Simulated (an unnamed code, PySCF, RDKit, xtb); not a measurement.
# Which structure has the formula C3H3O?

Given the formula C3H3O (odd number of electrons) and nothing else, which arrangement of the atoms is the most stable in the gas at 298.15 K, and what are its properties?

Plan: many cheap relaxations first (GFN2-xTB), then density-functional screening, relaxation at BLYP-D3(BJ)/def2-SVP, vibrations and a final energy. The numbers are computed, not measured.

3 further runs of the same task are left out: 1 that didn't finish, 2 set aside as unsound or not needed.

## 1. Drawing up candidates

All bonding patterns within simple valence rules are listed by program: one Lewis structure each, at most two rings and one unusual centre or charged pair. O–O, O–halogen and N–halogen bonds and N–N–N chains are not drawn. That gives 37 candidates, of which 1 could not be built in three dimensions.

c002 [C]=C[CH]O; c012 [CH]=CC=O; c028 [CH]OC=[CH]; c034 [CH]1C=CO1; c038 [CH]/C=[C]/O; c077 [CH]C[C]=O; c151 [C]1=CCO1; c197 [CH]O[C]=C; c266 C#CC[O]; c280 [CH]C([CH2])=O; c281 [CH2][C@@H]1[C]O1; c301 [CH2]C1=CO1; c342 [CH]=C=CO; c358 O=C1[CH]C1; c458 [CH]1[C@@H]2O[C@H]12; c463 C1[C]2O[C@H]12; c468 [C]=CO[CH2]; c480 [CH2]C#CO; c520 [C]1C[CH]O1; c540 [CH][C@@H]1[CH]O1; c568 CC1=[C]O1; c604 OC1=C[CH]1; c640 [O]C1C=C1; c685 C[C]=C=O; c776 [C]#CCO; c851 [C]1=COC1; c856 [C]=C([CH2])O; c878 C=[C]C=O; c892 [CH]=C1CO1; c901 [CH]C(=[CH])O; c904 [C]#COC; c950 [CH]/C=[C]\O; c956 OC1[C]=C1; c984 C#CO[CH2]; c995 OC1=[C]C1; c996 [CH2]C=C=O.

Candidates are built by distance geometry, with a force field where one applies, in up to four conformers (letters a to d). 10 starts with atoms placed at random are added, to find patterns that the rules miss.

**Question.** With final energies at CCSD(T)/def2-SVP + MP2/def2-TZVPP - MP2/def2-SVP, which structure will this search put lowest in free energy, and by what margin?

| quantity | value |
| --- | --- |
| lowest structure found | [CH2]C=C=O, doublet, Cs |
| next finalist | C[C]=C=O, doublet, 8.9 kcal/mol higher in G |
| share at equilibrium, among the finalists | 100.0 % |
| harmonic wavenumbers, lowest and highest (BLYP-D3(BJ)/def2-SVP) | 209 and 3207 cm⁻¹ |
| rotational constants, same geometry | 1.713, 0.1513, 0.139 cm⁻¹ |
| dipole moment (PBE0/def2-TZVPD) | 1.34 D |
| HOMO energy (highest over α and β) (PBE0/def2-TZVPD) | -5.13 eV |
| LUMO energy (lowest over α and β) (PBE0/def2-TZVPD) | -1.57 eV |
| lowest excitation (TD-CAM-B3LYP/def2-SVPD) | 1.55 eV (f = 0.000) |
| strongest of the states computed, same level | 5.37 eV (f = 0.013) |
| vertical ionisation energy (to the singlet cation) | 7.42 eV |
| vertical electron affinity | -0.36 eV (unbound: the value depends on the basis) |
| vertical quartet less doublet | +4.23 eV |

`[CH2]C=C=O` comes out lowest. Among the finalists first place is clear (8.9 kcal/mol); structures outside the list aren't covered. GFN2-xTB, r2SCAN-D4/def2-SVP, BLYP-D3(BJ)/def2-SVP, HF/def2-SVP and MP2/def2-SVP already put its bonding pattern lowest among the structures in one piece; HF/STO-3G favours the doublet C[C]=C=O. The stability test raises a flag; for an open shell a flag towards a general spinor solution can be the free rotation of the spin. Lowest found is not proven lowest: the search is finite, and each finalist counts with one conformer. Patterns outside the rules of the enumeration were met only by chance.
